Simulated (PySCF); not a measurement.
PySCF input:

```python
from pyscf import gto, scf, dft

mol = gto.M(
    atom='''
    C     0.00000034   -0.00879282    0.11429267
    C     0.00063634    0.06997282    1.38676583
    C    -0.00016681    0.04932928   -1.23370407
    H    -0.00240573   -0.82834392    2.00699519
    H     0.92338430    0.07933898   -1.80581793
    H    -0.92379778    0.08594923   -1.80530386
    ''',
    basis='def2-tzvpd',
    charge=-1,
    spin=0,
    verbose=4,
)

mf = dft.RKS(mol, xc='pw6b95').density_fit(auxbasis='def2-universal-jkfit')
mf.grids.level = 3
mf.conv_tol = 1e-9
mf.max_cycle = 100
mf.max_memory = 1500
mf.kernel()
if not mf.converged:
    mf = mf.newton()
    mf.kernel(mf.make_rdm1())
mf.analyze()
```

Q: What final total energy does it print?

A: -116.22667 Eh (PW6B95/def2-TZVPD).
